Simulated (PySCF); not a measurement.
**Do core-level shifts follow atomic charges?**

Compound: C4H5O2 (charge -1).
Numbering: `[CH3:1]/[CH:2]=[CH:3]\[C:4](=[O:5])[O-:6]`

Cartesian coordinates in Å at the PBE0-D3(BJ)/def2-SVP level; atoms count from 1:
```xyz
11
C4H5O2 angstrom
C     -1.3977    0.4471    0.3489
C     -0.4729   -0.6212   -0.1463
C      0.8668   -0.5405   -0.1873
C      1.7847    0.6240    0.2322
O      2.9882    0.4188   -0.0176
O      1.2535    1.6250    0.7650
H     -2.0877    0.7813   -0.4487
H     -0.7791    1.2906    0.6960
H     -2.0336    0.0754    1.1744
H     -0.9445   -1.5487   -0.5103
H      1.4245   -1.4002   -0.5814
```

Binding energies: delta-SCF UKS SCAN, pcX-2 on the ionised atom, pcseg-1 elsewhere, spin-free X2C (PySCF). Charges: PBE0/pcSseg-1 ground-state density, for the ionised atom.

```tsv
atom	environment	C 1s (eV)	Mulliken (e)	IAO (e)	Hirshfeld (e)	ESP (e)
C3	alkene CH carbon	285.36	-0.245	-0.217	-0.092	-0.484
C2	alkene CH carbon	285.92	-0.227	-0.161	-0.076	+0.026
C1	allylic carbon	286.34	-0.232	-0.430	-0.145	-0.291
C4	carboxylate carbon	287.85	+0.447	+0.493	+0.095	+0.926
```

Q: Give the correlation coefficient and slope of binding energy on charge for each scheme.

A: Mulliken: r = 0.93, slope 2.9 eV per e; ESP: r = 0.93, slope 1.6 eV per e; Hirshfeld: r = 0.82, slope 8.4 eV per e; IAO: r = 0.81, slope 2.2 eV per e. On 4 points no scheme stands out.

Q: The point-charge model writes a binding energy as kq + V + constant, with V the potential of the other atoms' charges at the site. What does it give with the ESP charges?

A: V = Σ 14.40 eV Å × q/r over all other atoms: +0.76 eV at C3, -6.96 eV at C2, -0.93 eV at C1, -21.72 eV at C4. Fitting binding energy − V to q gives k = 17.9 eV per e and leaves an rms residual of 0.35 eV, against 0.34 eV for the fit on q alone. The model has no term for differences in relaxation between sites.

The species carries charge -1, so core ionisation leaves a neutral species. The basis sets have no added diffuse functions. Isolated species at its PBE0-D3(BJ)/def2-SVP geometry, gas phase.

Time and hardware: of two timed runs behind this (inputs of 11 atoms), the shorter took 12 s of wall time and the longer 46 s, on one thread (processor not recorded). Of these: PBE0/pcSseg-1 NMR shielding, 12 s.
